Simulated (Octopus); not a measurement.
# HOCN (cyanic acid), step by step, part 2 of 4

Octopus 16.4. Earlier steps stand in the parts before.

## Step 3: Energy and gradient at PW92 LDA (scalar, in the pseudopotentials, pseudodojo_lda potentials, box margin 4 angstrom, extra states 0, grid spacing 0.195 angstrom, mix field default) (run 2)

geometry.xyz reads:

```xyz
4

N     -1.343018    -0.163260     0.884430
C     -0.431898     0.072570     0.218870
O      0.558273     0.398850    -0.541130
H      1.216642    -0.308160    -0.562170
```

Run with:

```sh
$ OMP_NUM_THREADS=1 octopus > gs.log
```

Output:

```text
Version                : 16.4
************************** Calculation Mode **************************
Input: [CalculationMode = gs]
Input: [SpinComponents = unpolarized]
******************************* Space ********************************
Octopus will run in 3 dimension(s).
Octopus will treat the system as periodic in 0 dimension(s).
Input: [AllElectronType = no]
Input: [PseudopotentialSet = pseudodojo_lda]
Reading Coordinates from geometry.xyz
****************************** Species *******************************
  Species 'N'
    type             : pseudopotential
    file format      : UPF2
    valence charge   : 5.0
    atomic number    :   7
    form on file     : kleinman-bylander
    lmax             : 1
    llocal           : -1
    projectors per l : 2
    total projectors : 4
    application form : kleinman-bylander
    orbitals         :  4
    bound orbitals   :  4
  Species 'C'
    type             : pseudopotential
    file format      : UPF2
    valence charge   : 4.0
    atomic number    :   6
    form on file     : kleinman-bylander
    lmax             : 1
    llocal           : -1
    projectors per l : 2
    total projectors : 4
    application form : kleinman-bylander
    orbitals         :  4
    bound orbitals   :  4
  Species 'O'
    type             : pseudopotential
    file format      : UPF2
    valence charge   : 6.0
    atomic number    :   8
    form on file     : kleinman-bylander
    lmax             : 2
    llocal           : -1
    projectors per l : 2
    total projectors : 6
    application form : kleinman-bylander
    orbitals         :  4
    bound orbitals   :  4
  Species 'H'
    type             : pseudopotential
    file format      : UPF2
    valence charge   : 1.0
    atomic number    :   1
    form on file     : kleinman-bylander
    lmax             : 1
    llocal           : -1
    projectors per l : 2
    total projectors : 4
    application form : kleinman-bylander
    orbitals         :  1
    bound orbitals   :  1
***************************** Symmetries *****************************
Symmetry elements : (sigma)
Symmetry group    : Cs
Input: [CurvMethod = curv_affine]
Input: [DerivativesStencil = stencil_star]
Input: [SmearingFunction = semiconducting]
Input: [SymmetrizeDensity = no]
******************************* States *******************************
Total electronic charge  =       16.000
Number of states         =        8
States block-size        =        4
************************** Parallelization ***************************
Info: Octopus will run in *serial*
******************************** Grid ********************************
Simulation Box:
  Type = minimum
  Radius  [A] =   4.000
Main mesh:
  Spacing [A] = ( 0.195, 0.195, 0.195)    volume/point [A^3] =      0.00741
  # inner mesh =      58346
  # total mesh =      87534
  Grid Cutoff [eV] =   988.902370    Grid Cutoff [Ry] =    72.682990
Input: [StatesPack = yes]
** Warning:
**   Unknown XC functional for species 'O'
Input: [StatesOrthogonalization = cholesky_serial]
Info: the XCFunctional has been selected to match the pseudopotentials
      used in the calculation.
**************************** Theory Level ****************************
Input: [TheoryLevel = kohn_sham]
Exchange-correlation:
  Exchange
    Slater exchange (LDA)
  Correlation
    Perdew & Wang (LDA)
****************************** Hartree *******************************
Input: [DressedOrbitals = no]
The chosen Poisson solver is 'interpolating scaling functions'
Input: [FilterPotentials = filter_TS]
Info: Pseudopotential for N
  Radii for localized parts:
    local part     =  1.1 A
    non-local part =  1.1 A
    orbitals       =  4.2 A
Info: Pseudopotential for C
  Radii for localized parts:
    local part     =  1.1 A
    non-local part =  1.1 A
    orbitals       =  4.8 A
Info: Pseudopotential for O
  Radii for localized parts:
    local part     =  1.1 A
    non-local part =  1.2 A
    orbitals       =  3.8 A
Info: Pseudopotential for H
  Radii for localized parts:
    local part     =  1.1 A
    non-local part =  0.8 A
    orbitals       =  4.6 A
Input: [RelativisticCorrection = non_relativistic]
Input: [DFTULevel = dft_u_none]
Input: [MagneticConstrain = 0]
****************** Approximate memory requirements *******************
Mesh
  global  :       0.7 MiB
  local   :       2.7 MiB
  total   :       3.3 MiB
States
  real    :       5.3 MiB (par_kpoints + par_states + par_domains)
  complex :      10.7 MiB (par_kpoints + par_states + par_domains)
Info: Generating external potential
      done.
Input: [InteractionTiming = timing_exact]
Info: Octopus initialization completed.
Info: Starting calculation mode.
Info: Allocating ground state wave-functions
      Block       1 contains       4 states:       1 -       4
      Block       2 contains       4 states:       5 -       8
Info: Ground-state allocation done.
Info: Could not find 'restart/gs' directory for restart.
Info: No restart information will be read.
** Warning:
**   Unable to read wavefunctions.
**   Starting from scratch!
**************************** Eigensolver *****************************
Input: [Eigensolver = cg]
Input: [Preconditioner = pre_filter]
Input: [PreconditionerFilterFactor = 0.5000]
Input: [SubspaceDiagonalization = standard]
Input: [MixField = potential] (what to mix during SCF cycles)
Input: [MixingScheme = broyden]
Info: Mixing uses    4 steps and restarts after   20 steps.
Input: [LCAOStart = lcao_states]
Input: [LCAOScaleFactor = 1.000]
Input: [LCAOMaximumOrbitalRadius = 10.58 A]
Info: Double-precision storage for     5 extra orbitals will be allocated.
Info: Unnormalized total charge =     15.999068
Info: Renormalized total charge =     16.000000
Info: Setting up Hamiltonian.
Info: Performing initial LCAO calculation with     13 orbitals.
Info: Getting Hamiltonian matrix elements.
Eigenvalues [eV]
 #st  Spin   Eigenvalue      Occupation
   1   --   -30.642628       2.000000
   2   --   -26.980206       2.000000
   3   --   -18.559125       2.000000
   4   --   -14.873762       2.000000
   5   --   -13.895502       2.000000
   6   --   -13.092763       2.000000
   7   --   -11.682037       2.000000
   8   --   -11.197438       2.000000
Info: Ground-state restart information will be written to 'restart/gs'.
Info: SCF using real wavefunctions.
Info: Starting SCF iteration.
*********************** SCF CYCLE ITER #    1 ************************
 etot  = -1.00247138E+03 abs_ev   =  1.09E+01 rel_ev   =  3.71E-02
 ediff =        3.68E+01 abs_dens =  2.95E+00 rel_dens =  1.85E-01
Converged eigenvectors: 0
#  State  Eigenvalue [eV]  Occupation    Error
      1      -31.245912    2.000000   ( 5.5E-02)
      2      -28.282880    2.000000   ( 9.0E-02)
      3      -19.476472    2.000000   ( 7.0E-02)
      4      -15.367911    2.000000   ( 6.7E-02)
      5      -14.478993    2.000000   ( 6.0E-02)
      6      -13.588687    2.000000   ( 5.3E-02)
      7      -12.286234    2.000000   ( 6.4E-02)
      8      -11.629591    2.000000   ( 5.6E-02)
                                                                     ^
*********************** SCF CYCLE ITER #    2 ************************
 etot  = -9.62009063E+02 abs_ev   =  2.78E+01 rel_ev   =  1.05E-01
 ediff =        1.49E+00 abs_dens =  1.28E+00 rel_dens =  7.98E-02
Converged eigenvectors: 0
#  State  Eigenvalue [eV]  Occupation    Error
      1      -30.479858    2.000000   ( 1.4E-02)
      2      -25.343141    2.000000   ( 1.8E-02)
      3      -18.806824    2.000000   ( 1.4E-02)
      4      -14.379130    2.000000   ( 1.8E-02)
      5      -13.433455    2.000000   ( 2.0E-02)
      6      -10.359755    2.000000   ( 2.1E-02)
      7      -10.166801    2.000000   ( 2.6E-02)
      8       -9.509647    2.000000   ( 2.4E-02)
                                                                     ^
[eigenvalue tables of the cycles between left out]
*********************** SCF CYCLE ITER #    3 ************************
 etot  = -9.28831351E+02 abs_ev   =  1.77E+01 rel_ev   =  7.17E-02
 ediff =        1.22E+00 abs_dens =  3.57E-01 rel_dens =  2.23E-02
*********************** SCF CYCLE ITER #    4 ************************
 etot  = -9.06969307E+02 abs_ev   =  1.11E+01 rel_ev   =  4.72E-02
 ediff =        8.03E-01 abs_dens =  2.69E-01 rel_dens =  1.68E-02
*********************** SCF CYCLE ITER #    5 ************************
 etot  = -9.08408494E+02 abs_ev   =  4.81E-01 rel_ev   =  2.04E-03
 ediff =        5.29E-02 abs_dens =  1.43E-01 rel_dens =  8.96E-03
*********************** SCF CYCLE ITER #    6 ************************
 etot  = -9.09932788E+02 abs_ev   =  8.14E-01 rel_ev   =  3.43E-03
 ediff =        5.60E-02 abs_dens =  3.81E-02 rel_dens =  2.38E-03
*********************** SCF CYCLE ITER #    7 ************************
 etot  = -9.09342301E+02 abs_ev   =  2.08E-01 rel_ev   =  8.79E-04
 ediff =        2.17E-02 abs_dens =  5.53E-02 rel_dens =  3.45E-03
*********************** SCF CYCLE ITER #    8 ************************
 etot  = -9.09541594E+02 abs_ev   =  6.42E-02 rel_ev   =  2.71E-04
 ediff =        7.32E-03 abs_dens =  1.95E-02 rel_dens =  1.22E-03
*********************** SCF CYCLE ITER #    9 ************************
 etot  = -9.09556372E+02 abs_ev   =  3.07E-02 rel_ev   =  1.30E-04
 ediff =        5.43E-04 abs_dens =  1.11E-02 rel_dens =  6.92E-04
*********************** SCF CYCLE ITER #   10 ************************
 etot  = -9.09544829E+02 abs_ev   =  2.19E-03 rel_ev   =  9.24E-06
 ediff =        4.24E-04 abs_dens =  7.31E-03 rel_dens =  4.57E-04
*********************** SCF CYCLE ITER #   11 ************************
 etot  = -9.09525057E+02 abs_ev   =  9.70E-04 rel_ev   =  4.09E-06
 ediff =        7.27E-04 abs_dens =  3.04E-03 rel_dens =  1.90E-04
*********************** SCF CYCLE ITER #   12 ************************
 etot  = -9.09525739E+02 abs_ev   =  1.88E-03 rel_ev   =  7.91E-06
 ediff =        2.51E-05 abs_dens =  1.56E-03 rel_dens =  9.76E-05
*********************** SCF CYCLE ITER #   13 ************************
 etot  = -9.09526719E+02 abs_ev   =  1.62E-03 rel_ev   =  6.82E-06
 ediff =        3.60E-05 abs_dens =  1.30E-04 rel_dens =  8.12E-06
*********************** SCF CYCLE ITER #   14 ************************
 etot  = -9.09526614E+02 abs_ev   =  1.41E-03 rel_ev   =  5.95E-06
 ediff =        3.88E-06 abs_dens =  3.92E-04 rel_dens =  2.45E-05
*********************** SCF CYCLE ITER #   15 ************************
 etot  = -9.09526043E+02 abs_ev   =  1.52E-04 rel_ev   =  6.41E-07
 ediff =        2.10E-05 abs_dens =  3.63E-05 rel_dens =  2.27E-06
*********************** SCF CYCLE ITER #   16 ************************
 etot  = -9.09526379E+02 abs_ev   =  1.38E-04 rel_ev   =  5.84E-07
 ediff =        1.23E-05 abs_dens =  2.91E-05 rel_dens =  1.82E-06
*********************** SCF CYCLE ITER #   17 ************************
 etot  = -9.09527316E+02 abs_ev   =  4.05E-04 rel_ev   =  1.71E-06
 ediff =        3.44E-05 abs_dens =  7.03E-05 rel_dens =  4.40E-06
*********************** SCF CYCLE ITER #   18 ************************
 etot  = -9.09527010E+02 abs_ev   =  1.02E-04 rel_ev   =  4.31E-07
 ediff =        1.12E-05 abs_dens =  3.84E-05 rel_dens =  2.40E-06
*********************** SCF CYCLE ITER #   19 ************************
 etot  = -9.09526973E+02 abs_ev   =  1.92E-05 rel_ev   =  8.08E-08
 ediff =        1.36E-06 abs_dens =  9.72E-06 rel_dens =  6.08E-07
*********************** SCF CYCLE ITER #   20 ************************
 etot  = -9.09527105E+02 abs_ev   =  3.28E-05 rel_ev   =  1.38E-07
 ediff =        4.84E-06 abs_dens =  1.62E-05 rel_dens =  1.01E-06
*********************** SCF CYCLE ITER #   21 ************************
 etot  = -9.09527031E+02 abs_ev   =  3.71E-05 rel_ev   =  1.56E-07
 ediff =        2.72E-06 abs_dens =  5.47E-06 rel_dens =  3.42E-07
Converged eigenvectors: 1
#  State  Eigenvalue [eV]  Occupation    Error
      1      -28.876532    2.000000   ( 8.1E-08)
      2      -22.695540    2.000000   ( 1.0E-07)
      3      -17.299278    2.000000   ( 1.3E-07)
      4      -12.783134    2.000000   ( 6.2E-08)
      5      -11.814872    2.000000   ( 1.2E-07)
      6       -8.805665    2.000000   ( 8.9E-08)
      7       -8.485413    2.000000   ( 1.7E-07)
      8       -7.844784    2.000000   ( 9.9E-08)
                                                                     ^
*********************** SCF CYCLE ITER #   22 ************************
 etot  = -9.09526987E+02 abs_ev   =  1.10E-05 rel_ev   =  4.65E-08
 ediff =        1.60E-06 abs_dens =  5.79E-06 rel_dens =  3.62E-07
Converged eigenvectors: 6
#  State  Eigenvalue [eV]  Occupation    Error
      1      -28.876526    2.000000   ( 9.4E-08)
      2      -22.695544    2.000000   ( 9.4E-08)
      3      -17.299272    2.000000   ( 9.8E-08)
      4      -12.783129    2.000000   ( 8.4E-08)
      5      -11.814867    2.000000   ( 8.7E-08)
      6       -8.805672    2.000000   ( 9.2E-08)
      7       -8.485415    2.000000   ( 1.1E-07)
      8       -7.844786    2.000000   ( 1.3E-07)
                                                                     ^
Info: SCF converged in   22 iterations
** Warning:
**   Some of the states are not fully converged!
Info: Number of matrix-vector products:       1591
Octopus emitted 3 warnings.
```

Run time: 7.2 s. Hardware: 1 thread of Arm Neoverse V2, shared host; peak memory 0.073 GiB.

Runs 3 to 14 aren't shown in full; the table further down has their settings and results.

(Continued in part 3 of 4.)
